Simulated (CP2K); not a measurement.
**Cl2 (chlorine) at HF/3-21G**

What is the vertical electron affinity of Cl2 (chlorine) at HF/3-21G? 

The results are computed with CP2K 2026.2.

2 further runs of the same task are left out: 2 that didn't finish.

## (1) Starting point

Cl2 has 2 atoms, charge 0, and is taken as a singlet. SMILES: `ClCl`. Geometry: relaxed at PBE0-D4/def2-TZVP.

Bond lengths: Cl1–Cl2 1.982 Å.

## (2) The energy at HF/3-21G

Input file mol.inp:

```
&GLOBAL
 PROJECT mol
 RUN_TYPE ENERGY
 PRINT_LEVEL MEDIUM
&END GLOBAL

&FORCE_EVAL
 METHOD Quickstep
 &DFT
  BASIS_SET_FILE_NAME ./3_21g.basis
  POTENTIAL_FILE_NAME POTENTIAL
  CHARGE 0
  MULTIPLICITY 1
  ! Quickstep
  &QS
   METHOD GAPW
   EPS_DEFAULT 1.0E-10
  &END QS
  &MGRID
   CUTOFF 280
   REL_CUTOFF 50
   NGRIDS 4
  &END MGRID
  &POISSON
   PERIODIC NONE
   POISSON_SOLVER WAVELET
  &END POISSON
  ! SCF settings
  &SCF
   SCF_GUESS ATOMIC
   EPS_SCF 1.0E-06
   MAX_SCF 40
   &OT ON
    MINIMIZER CG
    PRECONDITIONER FULL_SINGLE_INVERSE
    LINESEARCH 3PNT
   &END OT
   &OUTER_SCF
    EPS_SCF 1.0E-06
    MAX_SCF 10
   &END OUTER_SCF
  &END SCF
  &XC
   &XC_FUNCTIONAL NONE
   &END XC_FUNCTIONAL
   ! exact exchange
   &HF
    FRACTION 1
    &SCREENING
     EPS_SCHWARZ 1.0E-10
     SCREEN_ON_INITIAL_P F
    &END SCREENING
    &INTERACTION_POTENTIAL
     POTENTIAL_TYPE COULOMB
    &END INTERACTION_POTENTIAL
    &MEMORY
     MAX_MEMORY 1050
    &END MEMORY
   &END HF
  &END XC
  ! extra output
  &PRINT
   &MOMENTS
    PERIODIC F
    REFERENCE COM
    MAX_MOMENT 1
   &END MOMENTS
   &MO_CUBES
    NLUMO 1
    NHOMO -1
    WRITE_CUBE F
   &END MO_CUBES
   &LOWDIN ON
   &END LOWDIN
   &HIRSHFELD OFF
   &END HIRSHFELD
  &END PRINT
 &END DFT
 ! structure
 &SUBSYS
  &CELL
   ABC [angstrom] 11.7 11.7 11.7
   PERIODIC NONE
  &END CELL
  &COORD
   UNIT bohr
   Cl     1.5981225    -0.5321469     0.8193852
   Cl    -1.5981225     0.5321469    -0.8193852
  &END COORD
  &TOPOLOGY
   &CENTER_COORDINATES
   &END CENTER_COORDINATES
  &END TOPOLOGY
  &KIND Cl
   BASIS_SET 3-21G
   POTENTIAL ALL
   LEBEDEV_GRID 194
   RADIAL_GRID 100
  &END KIND
 &END SUBSYS
&END FORCE_EVAL
```

Command:

```
OMP_NUM_THREADS=1 cp2k.psmp mol.inp > mol.out
```

What it wrote:

```text
CP2K| version string:                                       CP2K version 2026.2
[...]
 GLOBAL| Method name                                                        CP2K
[...]
 GLOBAL| Run type                                                         ENERGY
[...]
 DFT| Spin restricted Kohn-Sham (RKS) calculation                            RKS
 DFT| Multiplicity                                                             1
[...]
 DFT| Charge                                                                   0
[...]
 QS| Method:                                                                GAPW
[...]
 QS| Density cutoff [a.u.]:                                                140.0
[...]
 QS| Relative density cutoff [a.u.]:                                        25.0
[...]
                             - Atoms:                                          2
[...]
                             - Spherical basis functions:                     26
[...]
 Number of electrons:                                                         34
[...]
     1 OT CG       0.64E-01    0.9     2.12641438      -852.3536776018 -8.52E+02
[...]
    12 OT CG       0.33E-02    0.5     0.00000097      -914.5266001349 -3.07E-12
  *** SCF run converged in    12 steps ***
[...]
  Overlap energy of the core charge distribution:               0.00000000802690
  Self energy of the core charge distribution:               -397.68485279341849
  Core Hamiltonian energy:                                   -526.78834116818393
  Hartree energy:                                              64.48182530188946
  Exchange-correlation energy:                                  0.00000000000000
  Hartree-Fock Exchange energy:                               -55.05360276080616
[...]
                     Mulliken Population Analysis
 #  Atom  Element  Kind  Atomic population                           Net charge
       1     Cl       1         16.999997                              0.000003
       2     Cl       1         17.000003                             -0.000003
 # Total charge                             34.000000                 -0.000000
[...]
  Dipole moment [Debye]
    X=  0.2034025E-04 Y= -0.1022249E-04 Z=  0.1065330E-04  Total=      0.0000251
[...]
 HOMO - LUMO gap [eV] :   13.013156
 ENERGY| Total FORCE_EVAL ( QS ) energy [hartree]           -914.526600134905493
[...]
```

Wall time 3.6 min (1 thread of Arm Neoverse V2, shared host); peak memory 0.69 GiB.

## (3) The doublet anion, same level

Input file molecule.xyz:

```xyz
2

Cl     0.845690    -0.281600     0.433600
Cl    -0.845690     0.281600    -0.433600
```

Input file run.inp:

```
&GLOBAL
   PROJECT run
   RUN_TYPE ENERGY
   PRINT_LEVEL MEDIUM
&END GLOBAL
&FORCE_EVAL
   METHOD QS
   &DFT
      BASIS_SET_FILE_NAME ./3_21g.basis
      POTENTIAL_FILE_NAME POTENTIAL
      CHARGE -1
      MULTIPLICITY 2
      UKS T
      ! Quickstep
      &QS
         METHOD GAPW
         EPS_DEFAULT 1.0E-10
      &END QS
      &MGRID
         CUTOFF 280
         REL_CUTOFF 50
         NGRIDS 4
      &END MGRID
      ! cluster boundary conditions
      &POISSON
         PERIODIC NONE
         POISSON_SOLVER WAVELET
      &END POISSON
      &SCF
         SCF_GUESS ATOMIC
         EPS_SCF 1.0E-07
         MAX_SCF 100
         ADDED_MOS 3
         &DIAGONALIZATION
            ALGORITHM STANDARD
         &END DIAGONALIZATION
         &MIXING
            METHOD DIRECT_P_MIXING
            ALPHA 0.4
         &END MIXING
      &END SCF
      &XC
         &XC_FUNCTIONAL NONE
         &END XC_FUNCTIONAL
         ! exact exchange
         &HF
            FRACTION 1
            &SCREENING
               EPS_SCHWARZ 1.0E-10
            &END SCREENING
            &MEMORY
               MAX_MEMORY 1050
            &END MEMORY
         &END HF
      &END XC
      &PRINT
         &MOMENTS
            PERIODIC F
            REFERENCE COM
            MAX_MOMENT 1
         &END MOMENTS
         &MO ON
            ENERGIES T
            OCCUPATION_NUMBERS T
            NDIGITS 6
            &EACH
               QS_SCF 0
            &END EACH
            ADD_LAST NUMERIC
         &END MO
         &LOWDIN ON
         &END LOWDIN
         &HIRSHFELD OFF
         &END HIRSHFELD
      &END PRINT
   &END DFT
   &SUBSYS
      ! vacuum box
      &CELL
         ABC 11.7 11.7 11.7
         PERIODIC NONE
      &END CELL
      &TOPOLOGY
         COORD_FILE_NAME molecule.xyz
         COORD_FILE_FORMAT XYZ
         &CENTER_COORDINATES
         &END CENTER_COORDINATES
      &END TOPOLOGY
      &KIND Cl
         BASIS_SET 3-21G
         POTENTIAL ALL
         LEBEDEV_GRID 194
         RADIAL_GRID 100
      &END KIND
   &END SUBSYS
&END FORCE_EVAL
```

Command:

```
OMP_NUM_THREADS=1 cp2k.psmp run.inp > run.out
```

What it wrote:

```text
CP2K| version string:                                       CP2K version 2026.2
[...]
 GLOBAL| Method name                                                        CP2K
[...]
 GLOBAL| Run type                                                         ENERGY
[...]
 DFT| Spin unrestricted (spin-polarized) Kohn-Sham calculation               UKS
 DFT| Multiplicity                                                             2
[...]
 DFT| Charge                                                                  -1
[...]
 QS| Method:                                                                GAPW
[...]
 QS| Density cutoff [a.u.]:                                                140.0
[...]
 QS| Relative density cutoff [a.u.]:                                        25.0
[...]
                             - Atoms:                                          2
[...]
                             - Spherical basis functions:                     26
[...]
 Number of electrons:                                                         18
[...]
     1 P_Mix/Diag. 0.40E+00    0.9     0.66570255      -931.0040110700 -9.31E+02
[...]
    14 DIIS/Diag.  0.19E-07    0.6     0.00000002      -914.5358338710 -1.14E-13
  *** SCF run converged in    14 steps ***
[...]
  Overlap energy of the core charge distribution:               0.00000000802690
  Self energy of the core charge distribution:               -397.68485279341849
  Core Hamiltonian energy:                                   -526.24950959511989
  Hartree energy:                                              64.24355797902480
  Exchange-correlation energy:                                  0.00000000000000
  Hartree-Fock Exchange energy:                               -55.42398620187637
[...]
  Ideal and single determinant S**2 :                    0.750000       0.753961
[...]
                     Mulliken Population Analysis
 #  Atom  Element  Kind  Atomic population (alpha,beta) Net charge  Spin moment
       1     Cl       1         9.000000     8.500000    -0.500000     0.500000
       2     Cl       1         9.000000     8.500000    -0.500000     0.500000
 # Total charge and spin       18.000000    17.000000    -1.000000     1.000000
[...]
  Dipole moment [Debye]
    X=  0.2031772E-11 Y=  0.2099497E-11 Z= -0.1300334E-11  Total=      0.0000000
 ENERGY| Total FORCE_EVAL ( QS ) energy [hartree]           -914.535833870967281
[...]
```

Run time: 10 s. Hardware: 1 thread of Arm Neoverse V2, shared host; peak memory 0.73 GiB.

## (4) Outcome

Level: HF/3-21G.

```
                                         quantity          value
                        singlet Cl2: total energy  -914.52660 Eh
                       singlet Cl2: dipole moment         0.00 D
                         singlet Cl2: HOMO energy      -12.50 eV
                         singlet Cl2: LUMO energy        0.51 eV
                       singlet Cl2: HOMO–LUMO gap       13.01 eV
                      doublet anion: total energy  -914.53583 Eh
doublet anion: HOMO energy (highest over α and β)       -1.05 eV
 doublet anion: LUMO energy (lowest over α and β)        9.68 eV
                              doublet anion: ⟨S²⟩          0.754
vertical electron affinity (to the doublet anion)       0.251 eV
```

What this shows: At fixed nuclei the extra electron is bound by 0.25 eV (24.2 kJ/mol). The basis has no diffuse functions, so the error can be as large as this value.
